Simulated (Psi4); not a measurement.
**[NH3]+ (SMILES [NH3+]) in Psi4**

Wanted: the vertical excitations of [NH3]+.

The calculation is run with Psi4 1.11.

### 1 The molecule

[NH3]+ has 4 atoms, charge +1, and is taken as a doublet. SMILES: `[NH3+]`. The shape is that of a GFN2-xTB optimisation.

Bond lengths: N1–H2 1.028 Å, N1–H3 1.028 Å, N1–H4 1.028 Å. Angles: H2–N1–H3 120.0°, H2–N1–H4 120.0°, H3–N1–H4 120.0°.

### 2 The job

The input, input.dat:

```
memory 1600 mb

molecule mol {
  1 2
  N      0.000140    -0.000820    -0.000330
  H      0.510700    -0.238750     0.859300
  H     -0.995460    -0.239520    -0.089810
  H      0.484620     0.479080    -0.769160
  units angstrom
  symmetry c1
}

set {
  reference       rhf
  scf_type        pk
  roots_per_irrep [1]
}

result = properties("eom-ccsd/6-311G", properties=['oscillator_strength'])
print_variables()
```

Launch:

```sh
psi4 -n 1 input.dat output.dat
```

output.dat:

```text
Psi4 1.11 release

   => Loading Basis Set <=

    Name: 6-311G
    Role: ORBITAL
    Keyword: BASIS

         ---------------------------------------------------------
                                   SCF
                              RHF Reference
                        1 Threads,   1525 MiB Core
         ---------------------------------------------------------

  ==> Geometry <==

    Molecular point group: c1
    Full point group: C1

    Geometry (in Angstrom), charge = 1, multiplicity = 2:

       Center              X                  Y                   Z               Mass
    ------------   -----------------  -----------------  -----------------  -----------------
         N            0.000033147176    -0.000193555831    -0.000078132629    14.003074004430
         H            0.510593147176    -0.238123555831     0.859551867371     1.007825032230
         H           -0.995566852824    -0.238893555831    -0.089558132629     1.007825032230
         H            0.484513147176     0.479706444169    -0.768908132629     1.007825032230

  Running in c1 symmetry.

  Rotational constants: A =     10.56075  B =     10.55503  C =      5.27896 [cm^-1]
  Rotational constants: A = 316603.36146  B = 316431.81272  C = 158259.12757 [MHz]
  Nuclear repulsion =   11.704920460444230

  Charge       = 1
  Multiplicity = 2
  Electrons    = 9
  Nalpha       = 5
  Nbeta        = 4

  ==> Algorithm <==

  SCF Algorithm Type is PK.
  DIIS enabled.
  MOM disabled.
  Fractional occupation disabled.
  Guess Type is SAD.
  Energy threshold   = 1.00e-10
  Density threshold  = 1.00e-10
  Integral threshold = 1.00e-12

  ==> Primary Basis <==

  Basis Set: 6-311G
    Blend: 6-311G
    Number of shells: 16
    Number of basis functions: 22
    Number of Cartesian functions: 22
    Spherical Harmonics?: true
    Max angular momentum: 1

RuntimeError:
Fatal Error: RHF: RHF reference is only for singlets.

Printing out the relevant lines from the Psithon --> Python processed input file:
    ""","mol")
    core.IO.set_default_namespace("mol")
    core.set_global_option("REFERENCE", "rhf")
    core.set_global_option("SCF_TYPE", "pk")
    core.set_global_option("ROOTS_PER_IRREP", [1])
--> result = properties("eom-ccsd/6-311G", properties=['oscillator_strength'])
    print_variables()

!----------------------------------------------------------------------------------!
!                                                                                  !
! Fatal Error: RHF: RHF reference is only for singlets.                            !
!                                                                                  !
!----------------------------------------------------------------------------------!

    Psi4 run time: 0:00:00.17
```

It took 1.2 s on 1 thread of Intel Xeon Platinum 8375C at 2.90GHz (Ice Lake), shared host; peak memory 0.14 GiB.

### 3 Diagnosis

The program refused the input.

The telling line is `Fatal Error: RHF: RHF reference is only for singlets.`. To mend it: reference UHF in place of RHF.
